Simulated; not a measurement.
# C5H10 (trans-2-pentene): ranking of conformers

Wanted for C5H10 (trans-2-pentene): a ranking of conformers.

Computed with the Python package of the program. Level of theory: PBE+D3(BJ)/def2-SVP.

## Step 1: Starting point

The script builds its own geometries from the SMILES C/C=C/CC.

No structure file is read: the coordinates are typed or built in the script.

## Step 2: The script

Contents of conformers.py:

```python
import dft as az
from rdkit import Chem
from rdkit.Chem import AllChem

rd = Chem.AddHs(Chem.MolFromSmiles("C/C=C/CC"))
ids = list(AllChem.EmbedMultipleConfs(rd, numConfs=20, randomSeed=909, pruneRmsThresh=0.4))
field = [energy for _, energy in AllChem.MMFFOptimizeMoleculeConfs(rd)]
distinct = {round(e, 2): i for i, e in zip(ids, field)}
chosen = sorted(distinct.items())[:5]
found = []
for force_field, index in chosen:
    c5h10 = az.Crystal.molecule()
    for atom, xyz in zip(rd.GetAtoms(), rd.GetConformer(index).GetPositions()):
        c5h10 = c5h10.atom(atom.GetSymbol(), xyz.round(5).tolist())
    model = c5h10.calculation().basis(gaussian="def2-SVP").functional("PBE", dispersion="d3bj")
    found.append(model.run(threads=1, backend="cpu").report["free_energy_ev"])
print("conformer   MMFF (kcal/mol)   this level (kcal/mol)")
for (force_field, index), e in zip(chosen, found):
    print(f"{index:9d} {force_field - chosen[0][0]:17.2f} {23.060548 * (e - min(found)):17.3f}")
```

## Step 3: The calls as engine input

The package turns the script's settings into the engine's input (first run):

```yaml
crystal:
  periodic: [false, false, false]
  atoms:
    - { symbol: C, position_ang: [-2.54908, 0.03961, -0.32311] }
    - { symbol: C, position_ang: [-1.13534, -0.41914, -0.47547] }
    - { symbol: C, position_ang: [-0.14246, -0.07914, 0.36084] }
    - { symbol: C, position_ang: [1.27661, -0.54581, 0.21003] }
    - { symbol: C, position_ang: [2.22545, 0.62305, -0.00462] }
    - { symbol: H, position_ang: [-2.68315, 0.6858, 0.55012] }
    - { symbol: H, position_ang: [-3.21121, -0.82461, -0.21324] }
    - { symbol: H, position_ang: [-2.85696, 0.59864, -1.21197] }
    - { symbol: H, position_ang: [-0.92954, -1.06582, -1.32574] }
    - { symbol: H, position_ang: [-0.35261, 0.56437, 1.21316] }
    - { symbol: H, position_ang: [1.56644, -1.08875, 1.11686] }
    - { symbol: H, position_ang: [1.37322, -1.24714, -0.62696] }
    - { symbol: H, position_ang: [1.97462, 1.17348, -0.91773] }
    - { symbol: H, position_ang: [3.25459, 0.26196, -0.09903] }
    - { symbol: H, position_ang: [2.18943, 1.3235, 0.83668] }
basis:
  gaussian:
    orbitals: def2-SVP
hamiltonian:
  xc: pbe
  dispersion: d3bj
```

## Step 4: The run

Run with:

```sh
$ python conformers.py
```

Standard output:

```text
conformer   MMFF (kcal/mol)   this level (kcal/mol)
        1              0.00             0.288
        2              0.36             0.000
```

Run time: 6.8 s. Hardware: 1 thread of Arm Neoverse V2, shared host; peak memory 0.27 GiB.

## Step 5: What changed from run to run

The engine's inputs for the other runs:

Run 2, against run 1:

```diff
@@ -4,15 +4,15 @@
-    - { symbol: C, position_ang: [-2.54908, 0.03961, -0.32311] }
-    - { symbol: C, position_ang: [-1.13534, -0.41914, -0.47547] }
-    - { symbol: C, position_ang: [-0.14246, -0.07914, 0.36084] }
-    - { symbol: C, position_ang: [1.27661, -0.54581, 0.21003] }
-    - { symbol: C, position_ang: [2.22545, 0.62305, -0.00462] }
-    - { symbol: H, position_ang: [-2.68315, 0.6858, 0.55012] }
-    - { symbol: H, position_ang: [-3.21121, -0.82461, -0.21324] }
-    - { symbol: H, position_ang: [-2.85696, 0.59864, -1.21197] }
-    - { symbol: H, position_ang: [-0.92954, -1.06582, -1.32574] }
-    - { symbol: H, position_ang: [-0.35261, 0.56437, 1.21316] }
-    - { symbol: H, position_ang: [1.56644, -1.08875, 1.11686] }
-    - { symbol: H, position_ang: [1.37322, -1.24714, -0.62696] }
-    - { symbol: H, position_ang: [1.97462, 1.17348, -0.91773] }
-    - { symbol: H, position_ang: [3.25459, 0.26196, -0.09903] }
-    - { symbol: H, position_ang: [2.18943, 1.3235, 0.83668] }
+    - { symbol: C, position_ang: [2.42265, 0.49276, 0.05009] }
+    - { symbol: C, position_ang: [0.9308, 0.39793, 0.02241] }
+    - { symbol: C, position_ang: [0.25883, -0.6658, -0.44588] }
+    - { symbol: C, position_ang: [-1.23439, -0.84581, -0.51157] }
+    - { symbol: C, position_ang: [-2.08751, 0.3029, 0.00963] }
+    - { symbol: H, position_ang: [2.75176, 1.353, -0.54075] }
+    - { symbol: H, position_ang: [2.76767, 0.62968, 1.07948] }
+    - { symbol: H, position_ang: [2.90337, -0.40338, -0.35469] }
+    - { symbol: H, position_ang: [0.39845, 1.26116, 0.41302] }
+    - { symbol: H, position_ang: [0.8286, -1.51197, -0.82923] }
+    - { symbol: H, position_ang: [-1.50656, -1.03512, -1.55687] }
+    - { symbol: H, position_ang: [-1.49078, -1.75235, 0.0497] }
+    - { symbol: H, position_ang: [-3.14959, 0.05588, -0.09021] }
+    - { symbol: H, position_ang: [-1.90462, 1.223, -0.55514] }
+    - { symbol: H, position_ang: [-1.88867, 0.49812, 1.06858] }
```

## Step 6: The runs side by side

From the records of these 2 runs:

| run | energy from run 2 (eV) | SCF cycles | CPU time (s) |
| --- | --- | --- | --- |
| 1 | 0.0125 | 18 | 3.1 |
| 2 | 0.0000 | 18 | 3.1 |

## Step 7: Outcome

| quantity | value |
| --- | --- |
| runs compared | 2 |
| lowest | run 2 |
| next above it by | 0.012 eV |

**Reading.** The structures are force-field minima, not relaxed at this level. Of those tried, run 2 is lowest; run 1 lies 0.012 eV above it, too close to rank at these settings. The conformers keep their force-field geometries.
